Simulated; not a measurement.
What each rung costs, and what it gives

Saddle point of C3H5NO, singlet (C₃H₅NO (C=CC(N)=O) → C₃H₅NO (C=CC(=N)O); bonds formed: H1–O6; bonds broken: H1–N2), PBE0-D4/def2-TZVP structure:

```xyz
10
angstrom
H -1.0614 -1.9669 -0.6813
N -0.6887 -0.8222 -1.2157
C -0.3334 -0.7809 0.0390
C 0.3434 0.2585 0.8146
C 0.7092 1.4310 0.3144
O -0.6924 -1.8931 0.5725
H -0.5374 -0.0970 -1.8998
H 0.5290 0.0033 1.8516
H 0.5242 1.6942 -0.7216
H 1.2074 2.1732 0.9263
```

Barriers are electronic and count from the start structure reached by relaxing down the imaginary mode.

Basis: as named in each row; cores frozen in the correlated methods. B3LYP uses VWN-RPA correlation. Extrapolation: Hartree–Fock as exp(−7.88 √X), correlation as X^−2.97.

Times are rough, for one single point on 4 threads of a shared host (Arm Neoverse V1).

The estimate by CCSD(T) at an estimated basis limit (MP2 extrapolated from triple and quadruple zeta, plus CCSD(T) − MP2 in triple zeta) is 188.7 kJ/mol.

| method | basis | time (s) | barrier (kJ/mol) | method less estimate |
| --- | --- | --- | --- | --- |
| HF | STO-3G | under 1 | 268.6 | 79.8 |
| PBE-D4 | STO-3G | under 1 | 119.4 | -69.3 |
| SPW92 | def2-SVP | under 1 | 144.7 | -44.0 |
| B3LYP-D4 | 6-31G | under 1 | 211.4 | 22.7 |
| PBE-D4 | def2-SVP | under 1 | 160.9 | -27.8 |
| PBE0-D4 | def2-SVP | under 1 | 181.9 | -6.8 |
| SPW92 | def2-TZVPP | under 1 | 150.8 | -37.9 |
| PBE-D4 | def2-TZVPP | 1 | 166.8 | -21.9 |
| BLYP-D4 | def2-TZVPP | 2 | 177.7 | -11.1 |
| B3LYP-D4 | def2-TZVPP | 2 | 191.2 | 2.5 |
| BHLYP-D4 | def2-TZVPP | 2 | 212.5 | 23.8 |
| PBE0-D4 | def2-TZVPP | 2 | 185.0 | -3.7 |
| CAM-B3LYP-D4 | def2-TZVPP | 2 | 193.8 | 5.1 |
| r2SCAN-D4 | def2-TZVPP | 3 | 180.7 | -8.1 |
| wB97M-V | def2-SVP | 3 | 185.6 | -3.2 |
| r2SCAN0-D4 | def2-TZVPP | 3 | 193.0 | 4.3 |
| CCSD(T) | def2-SVP | 4 | 193.8 | 5.1 |
| RPA on PBE | def2-TZVPP | 4 | 185.0 | -3.7 |
| PBE-QIDH | def2-TZVPP | 4 | 191.7 | 3.0 |
| B2PLYP | def2-TZVPP | 4 | 189.6 | 0.8 |
| wB97X-V | def2-TZVPP | 5 | 194.3 | 5.5 |
| B97M-V | def2-TZVPP | 6 | 193.2 | 4.5 |
| wB97M-V | def2-TZVPP | 6 | 190.4 | 1.7 |
| MP2 | def2-QZVPP | 21 | 183.7 | -5.1 |
| CCSD(T) | def2-TZVPP | 91 | 190.2 | 1.4 |

All methods are single points on the PBE0-D4 structures.

No T1 diagnostic of these runs exceeds 0.019. The restricted Hartree–Fock reference is unstable towards an unrestricted one at one or more of these structures.
